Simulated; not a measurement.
Band gap (eV) of solids drawn from the class of oxides, at two levels: PBEsol (PAW), and r²SCAN (PAW).

PBEsol values are at the measured cell, r²SCAN values at the measured cell.

```
solid                            PBEsol  r²SCAN  shift (eV)
-------------------------------  ------  ------  ----------
SiO2 (P4₁2₁2, No. 92)              5.70    6.39       +0.69
hematite (α-Fe2O3)                 0.52    1.54       +1.02
Bi4Ge3O12 (I-43d, No. 220)         3.65    4.23       +0.58
anatase TiO2 (metastable phase)    2.07    2.50       +0.43
BiOBr (P4/nmm, No. 129)            2.07    2.55       +0.48
corundum Cr2O3                     1.47    2.57       +1.10
stishovite (SiO2)                  5.57    6.58       +1.01
BiOCl (P4/nmm, No. 129)            2.52    3.04       +0.52
CaMoO4 (I4₁/a, No. 88)             3.44    3.85       +0.41
rutile CrO2                        0.00    0.00        0.00
```

The shifts run from 0.00 eV to +1.10 eV, with a median of +0.55 eV.

Over all 10 rows r²SCAN is the larger in 9.

Database compounds that came out metallic weren't drawn.

The program's runs of these crystals have no spin polarisation, but for hematite (α-Fe2O3), corundum Cr2O3, rutile CrO2.

Density-functional runs with spin start from opposed moments for hematite (α-Fe2O3), opposed moments for corundum Cr2O3, parallel moments for rutile CrO2.

Spin–orbit coupling is included only where a level's name says +SOC; with heavier elements it mostly lowers gaps and can invert bands. A gap of zero means that the bands touch or overlap. Density-functional gaps are differences of (generalised) Kohn–Sham levels. The program's density-functional and Hartree–Fock values are scalar-relativistic unless marked +SOC, with PAW data made under PBE.
